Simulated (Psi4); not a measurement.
# SF2 (SMILES FSF): PBE0/def2-SVP

Aim: the vertical ionisation energy of SF2 at PBE0/def2-SVP, from 2 runs. 

The calculation is run with Psi4 1.11.

4 further runs of the same task are left out: 4 set aside as unsound or not needed. Runs told in other sessions of the task aren't counted.

### Step 1. Starting point

SF2 has 3 atoms, charge 0, and is taken as a singlet. As SMILES, `FSF`. The coordinates come from a PBE0-D4/def2-TZVP relaxation.

Bond lengths: F1–S2 1.590 Å, S2–F3 1.590 Å. Angles: F1–S2–F3 98.6°.

### Step 2. A single-point energy at PBE0/def2-SVP

Input file job.inp:

```
memory 1600 mb

molecule {
  0 1
  F      0.83174406     2.10978473     0.69050593
  S     -1.13759623     0.23910705    -0.59573616
  F      0.30583328    -2.34887288    -0.09476977
  units bohr
  symmetry c1
}

set {
  basis def2-SVP
  puream true
  scf_type pk
  dft_radial_points 99
  dft_spherical_points 590
  d_convergence 0.0001
  e_convergence 0.0001
}

energy('pbe0')
```

Run with:

```sh
psi4 -i job.inp -o job.out -n 1
```

job.out:

```text
Psi4 1.11 release

   => Loading Basis Set <=

    Name: DEF2-SVP
    Role: ORBITAL
    Keyword: BASIS

         ---------------------------------------------------------
                                   SCF
                              RKS Reference
                        1 Threads,   1525 MiB Core
         ---------------------------------------------------------

  ==> Geometry <==

    Molecular point group: c1
    Full point group: Cs

    Geometry (in Bohr), charge = 0, multiplicity = 1:

       Center              X                  Y                   Z               Mass
    ------------   -----------------  -----------------  -----------------  -----------------
         F            1.299174766066     2.075317244850     0.000000000000    18.998403162730
         S           -1.045859286469     0.195697558105     0.000000000000    31.972071174400
         F            0.460883027159    -2.404653147599    -0.000000000000    18.998403162730

  Running in c1 symmetry.

  Rotational constants: A =      0.90318  B =      0.30508  C =      0.22805 [cm^-1]
  Rotational constants: A =  27076.60458  B =   9146.00372  C =   6836.68951 [MHz]
  Nuclear repulsion =  113.601141045020285

  Charge       = 0
  Multiplicity = 1
  Electrons    = 34
  Nalpha       = 17
  Nbeta        = 17

  ==> Algorithm <==

  SCF Algorithm Type is PK.
  DIIS enabled.
  MOM disabled.
  Fractional occupation disabled.
  Guess Type is SAD.
  Energy threshold   = 1.00e-04
  Density threshold  = 1.00e-04
  Integral threshold = 1.00e-12

  ==> Primary Basis <==

  Basis Set: DEF2-SVP
    Blend: DEF2-SVP
    Number of shells: 20
    Number of basis functions: 46
    Number of Cartesian functions: 49
    Spherical Harmonics?: true
    Max angular momentum: 2

  ==> DFT Potential <==

   => LibXC <=

    Version 7.1.2

   => Composite Functional: PBE0 <=

    PBE0 Hyb-GGA Exchange-Correlation Functional

    Deriv               =              1
    GGA                 =           TRUE
    Meta                =          FALSE

    Exchange Hybrid     =           TRUE
    MP2 Hybrid          =          FALSE

   => Exchange Functionals <=

    0.7500   Perdew, Burke & Ernzerhof

   => Exact (HF) Exchange <=

    0.2500               HF

   => Correlation Functionals <=

    1.0000   Perdew, Burke & Ernzerhof

   => LibXC Density Thresholds  <==

    XC_HYB_GGA_XC_PBEH:  1.00E-15

   => Molecular Quadrature <=

    Radial Scheme          =       TREUTLER
    Pruning Scheme         =           NONE
    Nuclear Scheme         =       TREUTLER

    Blocking Scheme        =         OCTREE
    BS radius alpha        =              1
    Pruning alpha          =              1
    Radial Points          =             99
    Spherical Points       =            590
    Total Points           =         165264
    Total Blocks           =           1302
    Max Points             =            256
    Max Functions          =             45
    Weights Tolerance      =       1.00E-15

  ==> Integral Setup <==

  Using in-core PK algorithm.
   Calculation information:
      Number of atoms:                   3
      Number of AO shells:              20
      Number of primitives:             42
      Number of atomic orbitals:        49
      Number of basis functions:        46

      Integral cutoff                 1.00e-12
      Number of threads:                 1

  Performing in-core PK
  Using 1169642 doubles for integral storage.
  We computed 21167 shell quartets total.
  Whereas there are 22155 unique shell quartets.

  ==> DiskJK: Disk-Based J/K Matrices <==

    J tasked:                  Yes
    K tasked:                  Yes
    wK tasked:                  No
    Memory [MiB]:              951
    Schwarz Cutoff:          1E-12

  Cached 100.0% of DFT collocation blocks in 0.189 [GiB].

  Minimum eigenvalue in the overlap matrix is 3.4151962232E-02.
  Reciprocal condition number of the overlap matrix is 1.1092781910E-02.
    Using symmetric orthogonalization.

  ==> Pre-Iterations <==

  SCF Guess: Superposition of Atomic Densities via on-the-fly atomic UHF (no occupation information).

   -------------------------
    Irrep   Nso     Nmo
   -------------------------
     A         46      46
   -------------------------
    Total      46      46
   -------------------------

  ==> Iterations <==

                        Total Energy        Delta E     RMS |[F,P]|

   @RKS iter SAD:  -597.04315329852216   -5.97043e+02   0.00000e+00
   @RKS iter   1:  -597.15296076692402   -1.09807e-01   7.65639e-03 DIIS/ADIIS
   @RKS iter   2:  -597.11313570744210    3.98251e-02   1.06732e-02 DIIS/ADIIS
   @RKS iter   3:  -597.19202432269026   -7.88886e-02   7.77107e-04 DIIS/ADIIS
   @RKS iter   4:  -597.19256584848154   -5.41526e-04   8.92874e-05 DIIS
   @RKS iter   5:  -597.19257426025024   -8.41177e-06   1.46608e-05 DIIS
  Energy and wave function converged.

  ==> Post-Iterations <==

   Electrons on quadrature grid:
      Ntotal   =   33.9999982609 ; deviation = -1.739e-06

    Orbital Energies [Eh]
    ---------------------

    Doubly Occupied:

       1A    -89.137392     2A    -24.811120     3A    -24.811048
       4A     -8.129621     5A     -6.075595     6A     -6.070805
       7A     -6.055666     8A     -1.281772     9A     -1.235679
      10A     -0.752248    11A     -0.579845    12A     -0.539115
      13A     -0.522041    14A     -0.471845    15A     -0.456751
      16A     -0.439333    17A     -0.259643

    Virtual:

      18A     -0.046247    19A      0.000609    20A      0.313389
      21A      0.564938    22A      0.591634    23A      0.606908
      24A      0.610733    25A      0.656996    26A      0.697226
      27A      0.774540    28A      0.896351    29A      1.155910
      30A      1.191214    31A      1.215164    32A      1.227996
      33A      1.251654    34A      1.304658    35A      1.612918
      36A      1.729993    37A      3.011031    38A      3.036275
      39A      3.038584    40A      3.041632    41A      3.043382
      42A      3.084992    43A      3.106031    44A      3.179707
      45A      3.369634    46A      3.534494

    Final Occupation by Irrep:
              A
    DOCC [    17 ]
    NA   [    17 ]
    NB   [    17 ]

  @RKS Final Energy:  -597.19257426025024

   => Energetics <=

    Nuclear Repulsion Energy =            113.6011410450202845
    One-Electron Energy =               -1053.4948841836380780
    Two-Electron Energy =                 377.7139808653407727
    DFT Exchange-Correlation Energy =     -35.0128119869732686
    Empirical Dispersion Energy =           0.0000000000000000
    VV10 Nonlocal Energy =                  0.0000000000000000
    Total Energy =                       -597.1925742602502396

Computation Completed

Properties will be evaluated at   0.000000,   0.000000,   0.000000 [a0]

Properties computed using the SCF density matrix

 Multipole Moments:

 ------------------------------------------------------------------------------------
     Multipole            Electronic (a.u.)      Nuclear  (a.u.)        Total (a.u.)
 ------------------------------------------------------------------------------------

 L = 1.  Multiply by 2.5417464519 to convert [e a0] to [Debye]
 Dipole X            :          0.3822600           -0.8932284           -0.5109685
 Dipole Y            :         -0.0715312            0.1671378            0.0956066
 Dipole Z            :         -0.0000000            0.0000000           -0.0000000
 Magnitude           :                                                    0.5198359

 ------------------------------------------------------------------------------------

	total time  =          3 seconds =       0.05 minutes

    Psi4 run time: 0:00:02.84
```

Wall time 4.2 s (1 thread of Intel Xeon Platinum 8259CL at 2.50GHz (Skylake/Cascade Lake), shared host); peak memory 0.41 GiB.

### Step 3. The doublet cation, same level

Input file f2s.dat:

```
memory 1600 mb

molecule m {
  1 2
  F      0.83174406     2.10978473     0.69050593
  S     -1.13759623     0.23910705    -0.59573616
  F      0.30583328    -2.34887288    -0.09476977
  units au
  symmetry c1
}

set basis def2-SVP
set reference uks
set puream true
set scf_type pk
set dft_radial_points 99
set dft_spherical_points 590
set d_convergence 0.0001
set e_convergence 0.0001
set maxiter 100

E, wfn = energy("pbe0", return_wfn=True)
```

Run with:

```sh
psi4 f2s.dat f2s.out -n 1
```

f2s.out:

```text
[...]
  Running in c1 symmetry.
[...]
  Nuclear repulsion =  113.601141045020285
[...]
  Multiplicity = 2
[...]
  Nalpha       = 17
  Nbeta        = 16
[...]
    Number of basis functions: 46
[...]
   @UKS iter   1:  -596.74142512648041    3.01728e-01   9.07609e-03 ADIIS/DIIS
[...]
   @UKS iter   5:  -596.81768451432754   -4.79817e-05   4.06497e-05 DIIS
[...]
   @S^2 Observed:                7.538709730E-01
[...]
    Orbital Energies [Eh]
    ---------------------
    Alpha Occupied:
       1A    -89.556261     2A    -25.153390     3A    -25.153313
       4A     -8.540213     5A     -6.481813     6A     -6.480498
       7A     -6.476658     8A     -1.618445     9A     -1.566865
      10A     -1.111012    11A     -0.905319    12A     -0.867799
      13A     -0.867397    14A     -0.803085    15A     -0.772623
      16A     -0.772102    17A     -0.642527
    Alpha Virtual:
      18A     -0.384713    19A     -0.347121    20A      0.008708
      21A      0.209093    22A      0.216891    23A      0.217288
      24A      0.284009    25A      0.311150    26A      0.341041
[...]
  @UKS Final Energy:  -596.81768451432754
   => Energetics <=
    Nuclear Repulsion Energy =            113.6011410450202845
    One-Electron Energy =               -1041.5434983657060002
    Two-Electron Energy =                 365.8054111674659339
    DFT Exchange-Correlation Energy =     -34.6807383611076787
    Empirical Dispersion Energy =           0.0000000000000000
    VV10 Nonlocal Energy =                  0.0000000000000000
    Total Energy =                       -596.8176845143274249
  UHF NO Occupations:
  HONO-2 :   15  A 1.9998054
  HONO-1 :   16  A 1.9984635
[...]
 Multipole Moments:
 ------------------------------------------------------------------------------------
     Multipole            Electronic (a.u.)      Nuclear  (a.u.)        Total (a.u.)
 ------------------------------------------------------------------------------------
 L = 1.  Multiply by 2.5417464519 to convert [e a0] to [Debye]
 Dipole X            :         -0.1877832           -0.8932284           -1.0810117
 Dipole Y            :          0.0351985            0.1671378            0.2023363
 Dipole Z            :         -0.0000000            0.0000000           -0.0000000
 Magnitude           :                                                    1.0997846
[...]
```

It took 5.1 s on 1 thread of Intel Xeon Platinum 8259CL at 2.50GHz (Skylake/Cascade Lake), shared host; peak memory 0.41 GiB.

### Step 4. What came out

Level: PBE0/def2-SVP.

```
                                          quantity          value
                         singlet SF2: total energy  -597.19257 Eh
                        singlet SF2: dipole moment         1.32 D
                          singlet SF2: HOMO energy       -7.07 eV
                          singlet SF2: LUMO energy       -1.26 eV
                        singlet SF2: HOMO–LUMO gap        5.81 eV
                      doublet cation: total energy  -596.81768 Eh
doublet cation: HOMO energy (highest over α and β)      -17.48 eV
 doublet cation: LUMO energy (lowest over α and β)      -13.26 eV
                              doublet cation: ⟨S²⟩          0.754
vertical ionisation energy (to the doublet cation)      10.201 eV
```

**Reading.** The vertical ionisation energy comes to 10.20 eV (235 kcal/mol). −ε(HOMO) before ionisation, 7.07 eV, is 3.14 eV below this ionisation energy.
